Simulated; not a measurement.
The input, for the program:

```yaml
crystal:
  periodic: [false, false, false]
  atoms:
    - {symbol: Ru, position_ang: [0.000000, 0.000000, 0.000000]}
    - {symbol: F, position_ang: [0.000000, 0.000000, 1.895800]}
basis:
  gaussian: {orbitals: def2-SVP}
total_charge: 1
magnetization: {spin_polarized: true, initial_magnetization: 4}
hamiltonian: {xc: {name: B3LYP}}
```

```sh
$ dft run in.yaml --threads 1 --pin off --events-out ev --progress --plain --max-ram 2393MiB
```

The program prints:

```
458 factors; integrals over basis functions are off by at most 8.8e-4 eV
mean field evaluation 1: about -5275.2184 eV, gradient 5.7e1 eV
mean field evaluation 2: about -5003.0381 eV, gradient 1.8e2 eV
mean field evaluation 4: about -5286.1361 eV, gradient 9.4e0 eV
mean field evaluation 8: about -5286.6322 eV, gradient 5.6e-1 eV
mean field evaluation 16: about -5286.6336 eV, gradient 8.2e-5 eV
mean field evaluation 32: about -5287.3164 eV, gradient 6.0e-2 eV
mean field -5287.31645398 eV, -194.3052958118 hartree, gradient 1.6e-5 eV, S^2 6.004073; 4 other end points of the search recorded, 0 dependent functions left out
reference -5287.31666252 eV, -194.3053034756 hartree; 14, 10 occupied and 31, 35 virtual orbitals, 458 factors
Total energy: -5287.31666252 eV, -194.3053034756 hartree
```

Ran on 1 thread of AMD EPYC, shared host: 8.5 s wall, 0.15 GiB peak host memory.
